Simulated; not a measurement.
System: CH₂N (charge 0, doublet). It need not be the lowest isomer of its formula. 
Coordinates optimised at B3LYP-D3(BJ)/def2-TZVP:
```
C
N 1 1.2376
H 1 1.0983 2 121.59
H 1 1.0983 3 116.83 2 -180.00
```
Charge 0, spin multiplicity 2.

Basis-set convergence of Hartree-Fock and MP2 correlation energies (hartree) with the program. Valence correlation only, unless marked. Open shells are spin-unrestricted. Spin-orbit coupling is left out. Non-relativistic.

The UHF reference is spin-contaminated (<S^2> 0.18 over the pure value in the largest basis). 

```
basis       functions      E(HF)  E(corr, MP2)
----------  ---------  ---------  ------------
def2-SVP           38  -93.35826      -0.24644
def2-TZVPP         90  -93.46945      -0.30822
def2-QZVPP        174  -93.47356      -0.33055
```

Extrapolating the two largest sets (X = 3 and 4) as X^-3: E(corr) = (64·(-0.33055) - 27·(-0.30822))/37 = -0.3468 Eh, an estimate of the basis-set limit. The largest set recovers 95.3 % of it, the smallest 71.1 %.
